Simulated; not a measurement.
Input file:

```yaml
crystal:
  periodic: [false, false, false]
  atoms:
    - {symbol: Cl, position_ang: [0.002346, -0.305206, 2.580168]}
    - {symbol: Al, position_ang: [0.001486, -0.370730, 0.492068]}
    - {symbol: P, position_ang: [0.049478, -0.339619, -1.686514]}
    - {symbol: H, position_ang: [-0.053310, 1.015555, -1.385722]}
basis:
  gaussian: {orbitals: cc-pVDZ}
magnetization: {spin_polarized: true, initial_magnetization: 0}
correlation: {method: ccsd_t, electrons: outside_noble_gas}
scf: {lower_state_search: off}
output: {forces: true}
```

```sh
$ dft run in.yaml --threads 1 --pin off --events-out ev --progress --plain --max-ram 2393MiB
```

The program prints:

```
these checks for a lower state are left out or cut short: starts, cluster_reference, orbital_swaps, neighbouring_geometries, increment
614 factors; integrals over basis functions are off by at most 7.6e-4 eV
mean field evaluation 1: about -28374.2503 eV, gradient 1.1e1 eV
mean field evaluation 2: about -28374.2548 eV, gradient 1.1e1 eV
mean field evaluation 4: about -28375.3979 eV, gradient 1.1e0 eV
mean field evaluation 8: about -28375.4292 eV, gradient 3.1e-3 eV
mean field -28375.42924473 eV, -1042.7777911869 hartree, gradient 4.1e-6 eV, S^2 0.000000; 0 other end points of the search recorded, 0 dependent functions left out
15 core orbitals not correlated: weight in the atoms' cores, before any rotation towards them, 1.000 or more for the frozen orbitals, at most 0.000 for the correlated occupied ones
reference -28375.42924473 eV, -1042.7777911869 hartree; 8, 8 occupied and 36, 36 virtual orbitals, 614 factors
second order -8.36292219 eV of doubles, -0.00000000 eV of singles
cycle   1  -8.94537500 eV  change   -5.8e-1 eV  update   8.6e-2
cycle   2  -9.17739035 eV  change   -2.3e-1 eV  update   2.9e-2
cycle   3  -9.24402766 eV  change   -6.7e-2 eV  update   1.7e-2
cycle   4  -9.24107629 eV  change    3.0e-3 eV  update   4.8e-3
cycle   5  -9.23922647 eV  change    1.8e-3 eV  update   1.9e-3
cycle   6  -9.23904100 eV  change    1.9e-4 eV  update   6.7e-4
cycle   7  -9.23913820 eV  change   -9.7e-5 eV  update   2.7e-4
cycle   8  -9.23921635 eV  change   -7.8e-5 eV  update   9.8e-5
cycle   9  -9.23920848 eV  change    7.9e-6 eV  update   3.7e-5
cycle  10  -9.23920160 eV  change    6.9e-6 eV  update   1.7e-5
cycle  11  -9.23920657 eV  change   -5.0e-6 eV  update   8.1e-6
cycle  12  -9.23920550 eV  change    1.1e-6 eV  update   3.9e-6
cycle  13  -9.23920731 eV  change   -1.8e-6 eV  update   1.8e-6
cycle  14  -9.23920628 eV  change    1.0e-6 eV  update   8.5e-7
cycle  15  -9.23920592 eV  change    3.6e-7 eV  update   3.1e-7
perturbative correction -0.32939382 eV, -0.0121049997 hartree
the calculation of the forces begins
Total energy: -28384.99784447 eV, -1043.1294307416 hartree
Atom 0 at     0.002346    -0.305206     2.580168 Å, force    -0.010706    -0.010462     0.515006 eV/Å
Atom 1 at     0.001486    -0.370730     0.492068 Å, force     0.024094    -0.019935    -0.469319 eV/Å
Atom 2 at     0.049478    -0.339619    -1.686514 Å, force     0.089149    -1.346454    -0.262452 eV/Å
Atom 3 at    -0.053310     1.015555    -1.385722 Å, force    -0.102537     1.376851     0.216765 eV/Å
Dipole moment:    -0.015140     0.043285     0.317947 e Å
Checks for a lower state left out: starts, cluster_reference, orbital_swaps, neighbouring_geometries, increment
```

Forces (eV/Å):
```
Cl  -0.011 -0.010  0.515
Al   0.024 -0.020 -0.469
P    0.089 -1.346 -0.262
H   -0.103  1.377  0.217
```

Ran on 1 thread of Arm Neoverse V1, shared host: 9.5 s wall, 0.21 GiB peak host memory.
